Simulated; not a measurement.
Isolated molecules relaxed with PBE0-D4/def2-TZVP; ΔE leaves out vibrations. CCSD(T)/CBS adds triple-zeta CCSD(T) − MP2 to the extrapolated MP2 energy (def2 sets, frozen cores). This one scheme is used for every species. Functionals use def2-TZVPP. One conformer a species, not always the lowest.

Consider the substitution at a C–F bond: `C=C=C(C)F` + CH₃OH → `C=C=C(C)OC` + H–F.

`C=C=C(C)F`:

Cartesian coordinates in Å:
```
C 0.066 -1.049 -1.838
C 0.243 -0.246 -0.831
C 0.392 0.540 0.196
C -0.361 0.509 1.472
F 1.326 1.520 0.159
H -0.635 -0.815 -2.635
H 0.617 -1.981 -1.924
H 0.323 0.349 2.310
H -1.099 -0.291 1.459
H -0.872 1.463 1.633
```

CH₃OH:

Cartesian coordinates in Å:
```
C 0.097 0.244 -0.241
O -0.054 -1.042 0.315
H 0.597 0.120 -1.202
H 0.717 0.899 0.383
H -0.866 0.738 -0.419
H -0.491 -0.958 1.165
```

`C=C=C(C)OC`:

```xyz
14

C    -1.327    1.957    1.437
C    -0.737    1.081    0.680
C    -0.187    0.213   -0.130
C    -0.926   -0.963   -0.684
O     1.101    0.423   -0.556
C     1.964   -0.690   -0.463
H    -1.815    2.833    1.017
H    -1.349    1.854    2.518
H    -0.512   -1.911   -0.327
H    -1.972   -0.920   -0.386
H    -0.870   -0.964   -1.777
H     2.951   -0.338   -0.759
H     2.013   -1.071    0.564
H     1.665   -1.503   -1.133
```

H–F:

```xyz
2

F    -0.318    0.002    0.332
H     0.318   -0.002   -0.332
```

(1) Is it downhill or uphill in electronic energy at CCSD(T)/CBS, and by how much? (An estimate is asked.)

(2) What do these levels give: PBE-D4, r2SCAN-D4, PBE0-D4, ωB97X-V, B2PLYP, PBE, r2SCAN, SCS-MP2/def2-TZVPP, CCSD(T)/def2-TZVPP, MP2/def2-QZVPP, HF/CBS(def2), CCSD/CBS(def2)? (An estimate is asked.)

Largest T1 diagnostic among the species: 0.012.

## Answers

(1) The calculation gave: Downhill: ΔE = -3.8 kcal/mol.

(2) The calculation gave: PBE-D4 -1.7, r2SCAN-D4 -1.3, PBE0-D4 -2.3, ωB97X-V -1.4, B2PLYP -1.4, PBE -0.2, r2SCAN -0.9, SCS-MP2/def2-TZVPP -3.7, CCSD(T)/def2-TZVPP -3.5, MP2/def2-QZVPP -5.5, HF/CBS(def2) 0.9, CCSD/CBS(def2) -3.1 kcal/mol.

The D4 term adds −2.4 kcal/mol with B3LYP and −1.3 kcal/mol with PBE0; it sums over pairs of atoms, weighted by their polarisabilities, and B3LYP, whose exchange is more repulsive, gets the larger term. From PBE to PBE0 (25 % exact exchange), in def2-TZVPP and without D4, ΔE moves by −0.7 kcal/mol. In def2-TZVPP, CCSD(T) changes the Hartree–Fock value by −4.5 kcal/mol (the triples alone add −0.7 kcal/mol) and MP2 changes it by −6.3 kcal/mol.

B3LYP here is the variant with VWN-RPA as its local correlation; programs differ in this.

Wall-clock times of runs on species here (2 to 14 atoms): PBE-D4/def2-TZVPP single point (4 runs), 0.2 to 3.2 s each on 2 to 4 threads; r2SCAN-D4/def2-TZVPP single point (4 runs), 0.5 to 6.5 s each on 2 to 4 threads; wB97X-V/def2-TZVPP single point (4 runs), 0.4 to 10 s each on 2 to 4 threads; PBE0-D4/def2-TZVP vibrational analysis (3 runs), 1.2 s to 2.9 min each on 2 threads; MP2/def2-QZVPP single point (2 runs), 35 to 36 s each on 2 to 4 threads; CCSD(T)/def2-TZVPP single point (4 runs), 0.25 s to 9.2 min each on 2 to 4 threads. They ran on Arm Neoverse V1 or Intel Xeon Platinum 8488C (where recorded). Some hosts were shared, and the program was a development build.
